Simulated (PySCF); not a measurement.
PySCF input:

```python
from pyscf import gto, scf, dft

mol = gto.M(
    atom='''
    C    -0.08701136   -1.63727742    0.02176407
    C     0.65262971   -0.51621581    0.00122514
    C     0.01484235    0.73074242   -0.00951478
    H    -1.18730815   -1.67235484    0.03133492
    H     0.38144000   -2.62489794    0.03057446
    N    -0.38241372    1.83339395   -0.02039371
    ''',
    basis='def2-tzvpd',
    charge=-1,
    spin=0,
    verbose=4,
)

mf = dft.RKS(mol, xc='tpss').density_fit(auxbasis='def2-universal-jkfit')
mf.grids.level = 3
mf.conv_tol = 1e-9
mf.max_cycle = 100
mf.max_memory = 1500
mf.kernel()
if not mf.converged:
    mf = mf.newton()
    mf.kernel(mf.make_rdm1())
mf.analyze()
```

### Question
What final total energy does it print?

### Answer
-170.32109 Eh (TPSS/def2-TZVPD).
